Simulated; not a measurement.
## Molecular dynamics of C3H4

Input file:

```yaml
crystal:
  periodic: [false, false, false]
  atoms:
    - { symbol: C, position_ang: [-1.364956, -0.692619, -0.813201] }
    - { symbol: C, position_ang: [-0.396053, -0.210857, -0.243957] }
    - { symbol: C, position_ang: [0.767941, 0.36767, 0.439411] }
    - { symbol: H, position_ang: [-2.21326, -1.11435, -1.311844] }
    - { symbol: H, position_ang: [1.288836, 1.10307, -0.199645] }
    - { symbol: H, position_ang: [0.474997, 0.888032, 1.368897] }
    - { symbol: H, position_ang: [1.503695, -0.409145, 0.714639] }
basis:
  gaussian: { orbitals: "6-31G" }
hamiltonian:
  xc: blyp
md:
  timestep: 0.25
  n_steps: 100
  ensemble: nve
  temperature: 200.0
  initial_velocities: maxwell_boltzmann
  seed: 878267
scf:
  lower_state_search: "off"
```

Run as:

```bash
$ dft run input.yaml --threads 1 --pin off --max-ram 2048MiB --backend cpu --events-out ev --progress --plain --runs-dir out
```

It starts from a relaxed structure.

Output, in part (one step line in 2, the closing report, with atoms numbered from 0):

```
md step     0: t =     0.00 fs  T =   200.0 K  F+E_penalty+E_count = -3172.04332591 eV  E_kin = 0.129260 eV  conserved = -3171.91406591 eV  (12 SCF iters)
md step     2: t =     0.50 fs  T =   191.1 K  F+E_penalty+E_count = -3172.03751857 eV  E_kin = 0.123482 eV  conserved = -3171.91403697 eV  (18 SCF iters)
md step     4: t =     1.00 fs  T =   166.7 K  F+E_penalty+E_count = -3172.02170795 eV  E_kin = 0.107737 eV  conserved = -3171.91397115 eV  (18 SCF iters)
md step     6: t =     1.50 fs  T =   133.2 K  F+E_penalty+E_count = -3171.99995609 eV  E_kin = 0.086068 eV  conserved = -3171.91388770 eV  (13 SCF iters)
md step     8: t =     2.00 fs  T =    98.5 K  F+E_penalty+E_count = -3171.97745792 eV  E_kin = 0.063649 eV  conserved = -3171.91380862 eV  (13 SCF iters)
md step    10: t =     2.50 fs  T =    70.3 K  F+E_penalty+E_count = -3171.95916756 eV  E_kin = 0.045415 eV  conserved = -3171.91375250 eV  (13 SCF iters)
md step    12: t =     3.00 fs  T =    54.0 K  F+E_penalty+E_count = -3171.94861575 eV  E_kin = 0.034885 eV  conserved = -3171.91373076 eV  (12 SCF iters)
md step    14: t =     3.50 fs  T =    51.7 K  F+E_penalty+E_count = -3171.94718060 eV  E_kin = 0.033435 eV  conserved = -3171.91374545 eV  (13 SCF iters)
md step    16: t =     4.00 fs  T =    62.1 K  F+E_penalty+E_count = -3171.95395032 eV  E_kin = 0.040161 eV  conserved = -3171.91378964 eV  (13 SCF iters)
md step    18: t =     4.50 fs  T =    80.9 K  F+E_penalty+E_count = -3171.96615659 eV  E_kin = 0.052307 eV  conserved = -3171.91384996 eV  (13 SCF iters)
md step    20: t =     5.00 fs  T =   102.3 K  F+E_penalty+E_count = -3171.98002108 eV  E_kin = 0.066111 eV  conserved = -3171.91391016 eV  (13 SCF iters)
md step    22: t =     5.50 fs  T =   120.4 K  F+E_penalty+E_count = -3171.99179007 eV  E_kin = 0.077835 eV  conserved = -3171.91395469 eV  (13 SCF iters)
md step    24: t =     6.00 fs  T =   131.1 K  F+E_penalty+E_count = -3171.99872135 eV  E_kin = 0.084749 eV  conserved = -3171.91397208 eV  (19 SCF iters)
md step    26: t =     6.50 fs  T =   132.8 K  F+E_penalty+E_count = -3171.99979184 eV  E_kin = 0.085833 eV  conserved = -3171.91395878 eV  (18 SCF iters)
md step    28: t =     7.00 fs  T =   126.8 K  F+E_penalty+E_count = -3171.99590134 eV  E_kin = 0.081980 eV  conserved = -3171.91392150 eV  (13 SCF iters)
md step    30: t =     7.50 fs  T =   116.9 K  F+E_penalty+E_count = -3171.98942394 eV  E_kin = 0.075547 eV  conserved = -3171.91387689 eV  (13 SCF iters)
md step    32: t =     8.00 fs  T =   107.3 K  F+E_penalty+E_count = -3171.98316808 eV  E_kin = 0.069323 eV  conserved = -3171.91384535 eV  (13 SCF iters)
md step    34: t =     8.50 fs  T =   101.0 K  F+E_penalty+E_count = -3171.97912455 eV  E_kin = 0.065283 eV  conserved = -3171.91384112 eV  (13 SCF iters)
md step    36: t =     9.00 fs  T =    98.6 K  F+E_penalty+E_count = -3171.97760188 eV  E_kin = 0.063737 eV  conserved = -3171.91386447 eV  (13 SCF iters)
md step    38: t =     9.50 fs  T =    98.0 K  F+E_penalty+E_count = -3171.97722955 eV  E_kin = 0.063329 eV  conserved = -3171.91390050 eV  (13 SCF iters)
md step    40: t =    10.00 fs  T =    95.8 K  F+E_penalty+E_count = -3171.97584235 eV  E_kin = 0.061914 eV  conserved = -3171.91392835 eV  (13 SCF iters)
md step    42: t =    10.50 fs  T =    89.4 K  F+E_penalty+E_count = -3171.97173841 eV  E_kin = 0.057806 eV  conserved = -3171.91393265 eV  (13 SCF iters)
md step    44: t =    11.00 fs  T =    78.5 K  F+E_penalty+E_count = -3171.96462941 eV  E_kin = 0.050719 eV  conserved = -3171.91391025 eV  (13 SCF iters)
md step    46: t =    11.50 fs  T =    65.0 K  F+E_penalty+E_count = -3171.95585497 eV  E_kin = 0.041985 eV  conserved = -3171.91386978 eV  (13 SCF iters)
md step    48: t =    12.00 fs  T =    52.7 K  F+E_penalty+E_count = -3171.94786731 eV  E_kin = 0.034041 eV  conserved = -3171.91382669 eV  (13 SCF iters)
md step    50: t =    12.50 fs  T =    45.7 K  F+E_penalty+E_count = -3171.94330243 eV  E_kin = 0.029506 eV  conserved = -3171.91379611 eV  (13 SCF iters)
md step    52: t =    13.00 fs  T =    46.8 K  F+E_penalty+E_count = -3171.94403526 eV  E_kin = 0.030247 eV  conserved = -3171.91378834 eV  (13 SCF iters)
md step    54: t =    13.50 fs  T =    56.8 K  F+E_penalty+E_count = -3171.95052773 eV  E_kin = 0.036722 eV  conserved = -3171.91380616 eV  (13 SCF iters)
md step    56: t =    14.00 fs  T =    74.0 K  F+E_penalty+E_count = -3171.96164094 eV  E_kin = 0.047796 eV  conserved = -3171.91384455 eV  (13 SCF iters)
md step    58: t =    14.50 fs  T =    94.5 K  F+E_penalty+E_count = -3171.97493751 eV  E_kin = 0.061045 eV  conserved = -3171.91389268 eV  (13 SCF iters)
md step    60: t =    15.00 fs  T =   113.6 K  F+E_penalty+E_count = -3171.98735440 eV  E_kin = 0.073417 eV  conserved = -3171.91393759 eV  (13 SCF iters)
md step    62: t =    15.50 fs  T =   126.9 K  F+E_penalty+E_count = -3171.99601076 eV  E_kin = 0.082042 eV  conserved = -3171.91396865 eV  (13 SCF iters)
md step    64: t =    16.00 fs  T =   131.4 K  F+E_penalty+E_count = -3171.99888620 eV  E_kin = 0.084906 eV  conserved = -3171.91398034 eV  (13 SCF iters)
md step    66: t =    16.50 fs  T =   125.7 K  F+E_penalty+E_count = -3171.99519973 eV  E_kin = 0.081228 eV  conserved = -3171.91397152 eV  (13 SCF iters)
md step    68: t =    17.00 fs  T =   110.7 K  F+E_penalty+E_count = -3171.98548846 eV  E_kin = 0.071544 eV  conserved = -3171.91394441 eV  (13 SCF iters)
md step    70: t =    17.50 fs  T =    89.1 K  F+E_penalty+E_count = -3171.97149378 eV  E_kin = 0.057592 eV  conserved = -3171.91390197 eV  (13 SCF iters)
md step    72: t =    18.00 fs  T =    65.1 K  F+E_penalty+E_count = -3171.95594703 eV  E_kin = 0.042098 eV  conserved = -3171.91384936 eV  (13 SCF iters)
md step    74: t =    18.50 fs  T =    44.0 K  F+E_penalty+E_count = -3171.94221214 eV  E_kin = 0.028416 eV  conserved = -3171.91379578 eV  (13 SCF iters)
md step    76: t =    19.00 fs  T =    30.8 K  F+E_penalty+E_count = -3171.93367313 eV  E_kin = 0.019918 eV  conserved = -3171.91375507 eV  (12 SCF iters)
md step    78: t =    19.50 fs  T =    29.6 K  F+E_penalty+E_count = -3171.93286733 eV  E_kin = 0.019126 eV  conserved = -3171.91374141 eV  (12 SCF iters)
md step    80: t =    20.00 fs  T =    41.6 K  F+E_penalty+E_count = -3171.94062657 eV  E_kin = 0.026865 eV  conserved = -3171.91376206 eV  (12 SCF iters)
md step    82: t =    20.50 fs  T =    64.7 K  F+E_penalty+E_count = -3171.95565123 eV  E_kin = 0.041839 eV  conserved = -3171.91381239 eV  (13 SCF iters)
md step    84: t =    21.00 fs  T =    94.3 K  F+E_penalty+E_count = -3171.97480165 eV  E_kin = 0.060924 eV  conserved = -3171.91387731 eV  (13 SCF iters)
md step    86: t =    21.50 fs  T =   123.9 K  F+E_penalty+E_count = -3171.99401713 eV  E_kin = 0.080079 eV  conserved = -3171.91393822 eV  (13 SCF iters)
md step    88: t =    22.00 fs  T =   147.7 K  F+E_penalty+E_count = -3172.00946081 eV  E_kin = 0.095481 eV  conserved = -3171.91398020 eV  (18 SCF iters)
md step    90: t =    22.50 fs  T =   161.6 K  F+E_penalty+E_count = -3172.01845499 eV  E_kin = 0.104459 eV  conserved = -3171.91399607 eV  (18 SCF iters)
md step    92: t =    23.00 fs  T =   164.0 K  F+E_penalty+E_count = -3172.01996290 eV  E_kin = 0.105977 eV  conserved = -3171.91398586 eV  (18 SCF iters)
md step    94: t =    23.50 fs  T =   155.7 K  F+E_penalty+E_count = -3172.01459959 eV  E_kin = 0.100644 eV  conserved = -3171.91395535 eV  (18 SCF iters)
md step    96: t =    24.00 fs  T =   139.8 K  F+E_penalty+E_count = -3172.00428246 eV  E_kin = 0.090369 eV  conserved = -3171.91391316 eV  (18 SCF iters)
md step    98: t =    24.50 fs  T =   120.4 K  F+E_penalty+E_count = -3171.99167865 eV  E_kin = 0.077810 eV  conserved = -3171.91386889 eV  (13 SCF iters)
md step   100: t =    25.00 fs  T =   101.8 K  F+E_penalty+E_count = -3171.97960183 eV  E_kin = 0.065771 eV  conserved = -3171.91383068 eV  (13 SCF iters)
Total energy: -3171.97982336 eV, -116.5681084632 hartree
Atom 0 at    -1.365209    -0.697929    -0.802518 Å, force    -1.082405    -0.456899    -0.718031 eV/Å
Atom 1 at    -0.403295    -0.213746    -0.258999 Å, force     1.943880     0.883612     1.129572 eV/Å
Atom 2 at     0.772509     0.369673     0.448053 Å, force     0.078240     0.244608    -1.652106 eV/Å
Atom 3 at    -2.204531    -1.063008    -1.339899 Å, force    -0.291064    -0.190674    -0.124261 eV/Å
Atom 4 at     1.318501     1.127201    -0.214041 Å, force    -0.588253    -0.684331     0.651725 eV/Å
Atom 5 at     0.465048     0.868930     1.352932 Å, force    -0.200644     0.474700     0.681866 eV/Å
Atom 6 at     1.510127    -0.391688     0.722025 Å, force     0.140246    -0.271015     0.031235 eV/Å
Dipole moment:     0.120495     0.070184     0.067883 e Å
```

All steps were run. The conserved energy stayed within 0.048 meV per atom of its start (net change 0.034 meV per atom), so the integration is sound. A run of 0.025 ps of so small a system gives no equilibrium averages. Limits of this set-up: no polarisation functions.

The same pairs are bonded in the first frame and the last. Pairs count as bonded within 1.25 times the sum of covalent radii (0.12 Å more for H–H).

Last frame:

```xyz
7
Properties=species:S:1:pos:R:3
C -1.365 -0.698 -0.802
C -0.403 -0.214 -0.259
C 0.772 0.370 0.448
H -2.204 -1.063 -1.340
H 1.319 1.127 -0.214
H 0.465 0.869 1.353
H 1.510 -0.392 0.722
```

The run took 57 s on 1 CPU thread of a shared host.
